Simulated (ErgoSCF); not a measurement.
**BSiH2F (SMILES B[Si]F): levels of theory compared**

Aim: a comparison of 5 runs (UHF/STO-3G, UHF/def2-SVP, UB3LYP/6-31G*, UPBE/cc-pVDZ, UPBE0/def2-SVP) of BSiH2F. 

The results are computed with ErgoSCF 3.8.

### 1 The system as given

BSiH2F has 5 atoms, charge 0, and is taken as a triplet. As SMILES, `B[Si]F`. Geometry: relaxed at GFN2-xTB. This is one conformer, not always the lowest.

Bond lengths: B1–Si2 1.877 Å, Si2–F3 1.654 Å, B1–H4 1.171 Å, B1–H5 1.174 Å. Angles: B1–Si2–F3 118.5°, Si2–B1–H4 120.0°, Si2–B1–H5 119.8°, H4–B1–H5 120.2°.

### 2 A single-point energy at UHF/STO-3G (run 1)

geom.xyz reads:

```xyz
5

B      0.234950     0.685700    -0.124130
Si    -0.890020    -0.807470    -0.293660
F     -0.519870    -2.176130     0.558950
H     -0.000350     1.667090    -0.717680
H      1.175290     0.630810     0.576520
```

run.inp reads:

```
set_nthreads(1)
basis = "STO-3G"
tmpdir = "."
spin_polarization = 2
scf.output_mulliken_pop = 1
scf.use_diagonalization = 1
scf.max_number_of_iterations = 120
molecule "geom.xyz"
run "HF"
```

The basis set STO-3G is read from a file made from the Basis Set Exchange's data (not shown).

Launch:

```
$ ergo run.inp
```

What it wrote:

```text
[...]
INSC SCF_general constructor, number of basis functions: 21
[...]
INSC Energy   1 =       -348.11893389451
[...]
INDE E_LUMO =          0.19627269605
[...]
INSC Energy  20 =       -409.08185057818  ( diff     -0.000000000036721 )
[...]
RESC CONVERGED after  20 iterations.
RESC FINAL ENERGY:       -409.08185057818
RESC FINAL <S2> =          2.00450800587
[...]
INSC SCF: dipole_moment_x [atomic units] =      -0.57344432
INSC SCF: dipole_moment_y [atomic units] =      -0.05609640
INSC SCF: dipole_moment_z [atomic units] =      -0.38734013
[...]
```

It took 2.6 s on 1 thread of Arm Neoverse V1, shared host; peak memory 0.26 GiB.

### 3 The energy at UHF/def2-SVP (run 2)

mol.xyz reads:

```xyz
5
BFH2Si
B      0.234950     0.685700    -0.124130
Si    -0.890020    -0.807470    -0.293660
F     -0.519870    -2.176130     0.558950
H     -0.000350     1.667090    -0.717680
H      1.175290     0.630810     0.576520
```

ergo.in reads:

```
set_nthreads("env")
molecule "mol.xyz"
scf.max_number_of_iterations = 120
scf.use_diagonalization = 1
scf.output_mulliken_pop = 1
spin_polarization = 2
tmpdir = "."
charge = 0
basis = "def2-SVP"
run "HF"
```

The basis set def2-SVP is read from a file made from the Basis Set Exchange's data (not shown).

Launch:

```
$ ergo ergo.in
```

What it wrote:

```text
[...]
INSC SCF_general constructor, number of basis functions: 56
[...]
INSC Energy   1 =       -175.59062350626
[...]
INDE E_LUMO =          0.01974112822
[...]
INSC Energy  21 =       -413.98234998422  ( diff     -0.000000000007731 )
[...]
RESC CONVERGED after  21 iterations.
RESC FINAL ENERGY:       -413.98234998422
RESC FINAL <S2> =          2.00664135646
[...]
INSC SCF: dipole_moment_x [atomic units] =      -0.35832320
INSC SCF: dipole_moment_y [atomic units] =       0.35349844
INSC SCF: dipole_moment_z [atomic units] =      -0.40842790
[...]
```

It took 18 s on 1 thread of Arm Neoverse V1, shared host; peak memory 0.26 GiB.

Runs 3 to 4 aren't shown in full; the table further down has their settings and results.

### 4 The energy at UPBE0/def2-SVP (run 5)

ergo.in reads:

```
# PBE0 on BFH2Si
set_nthreads(1)
charge = 0
scf.output_mulliken_pop = 1
XC.sparse_mode = 0
XC.angint = 41
scf.max_number_of_iterations = 120
spin_polarization = 2
tmpdir = "."
scf.use_diagonalization = 1
XC.radint = 1e-11
basis = "def2-SVP"
molecule_inline Angstrom
B  0.234950 0.685700 -0.124130
Si -0.890020 -0.807470 -0.293660
F  -0.519870 -2.176130 0.558950
H  -0.000350 1.667090 -0.717680
H  1.175290 0.630810 0.576520
EOF
run "PBE0"
```

The basis set def2-SVP is read from a file made from the Basis Set Exchange's data (not shown).

Launch:

```
$ ergo < ergo.in
```

What it wrote:

```text
[...]
INDF Weighted mixed functional:
[...]
INSC Energy   1 =       -182.06279631144
[...]
INDE E_LUMO =         -0.12584821744
[...]
INSC Energy  24 =       -414.87997686701  ( diff     -0.000000000103682 )
[...]
RESC CONVERGED after  24 iterations.
RESC FINAL ENERGY:       -414.87997686701
RESC FINAL <S2> =          2.00336904310
[...]
INSC SCF: dipole_moment_x [atomic units] =      -0.34809897
INSC SCF: dipole_moment_y [atomic units] =       0.10716248
INSC SCF: dipole_moment_z [atomic units] =      -0.29586746
[...]
```

It took 29 s on 1 thread of Arm Neoverse V1, shared host; peak memory 0.26 GiB.

### 5 The series

| run | level | integration grid | radint | angular grid order | energy (Eh) | dipole moment (D) | ⟨S²⟩ | wall time |
| --- | --- | --- | --- | --- | --- | --- | --- | --- |
| 1 | UHF/STO-3G | – | – | – | -409.081851 | 1.76 | 2.005 | 2.6 s |
| 2 | UHF/def2-SVP | – | – | – | -413.982350 | 1.65 | 2.007 | 18 s |
| 3 | UB3LYP/6-31G* (spherical functions) | Turbo | 1e-11 | 41 | -415.328018 | 1.07 | 2.003 | 37 s |
| 4 | UPBE/cc-pVDZ | Turbo | 1e-11 | 41 | -415.038892 | 1.02 | 2.003 | 38 s |
| 5 | UPBE0/def2-SVP | Turbo | 1e-11 | 41 | -414.879977 | 1.19 | 2.003 | 29 s |

### 6 Outcome

```
            quantity          value
 run 5: total energy  -414.87998 Eh
run 5: dipole moment         1.19 D
         run 5: ⟨S²⟩          2.003
```

**Reading.** The dipole moment runs from 1.02 D (UPBE/cc-pVDZ) to 1.76 D (UHF/STO-3G). The two ends differ in method and basis. Totals of different functionals can't be ranked against each other. In run 1 the basis is minimal, so dipoles, gaps and forces are rough. All runs together took 2.1 min, the longest 38 s.
